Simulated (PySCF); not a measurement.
Gas-phase reaction: 6 C5H6 (cyclopentadiene) ⇌ 3 C2H4 + 4 C6H6

Method: PySCF energies plus ideal-gas RRHO corrections (1 bar). 'Table' is the NASA 1993 thermochemical table (part measured, part estimated). † marks an energy on the PBE0/def2-TZVP geometry and frequencies. MP2 freezes the core. All species are closed-shell singlets. B3LYP is the form with VWN-RPA correlation. MP2 isn't extrapolated to the basis-set limit; its ΔH°(298 K) is -347.8 kJ in def2-SVP and -348.9 kJ in def2-TZVPP. The harmonic model lacks anharmonicity and excited electronic states, which grow with temperature; levels with a mode under 35 cm⁻¹ are left out. The table's entry may be an old estimate for C5H6 (cyclopentadiene) (not checked at source).

| level | ΔH°(298 K), kJ | minus table | ΔG°(800 K), kJ |
|---|---|---|---|
| table | -316.8 | - | -385.7 |
| B3LYP/def2-TZVP† | -408.0 | -91.2 | -478.1 |
| BLYP/def2-TZVP† | -430.5 | -113.7 | -500.6 |
| MP2/def2-TZVPP† | -348.9 | -32.1 | -419.0 |
| PBE/def2-TZVP† | -321.1 | -4.3 | -391.2 |
| ωB97X-V/def2-TZVP† | -300.0 | 16.8 | -370.0 |
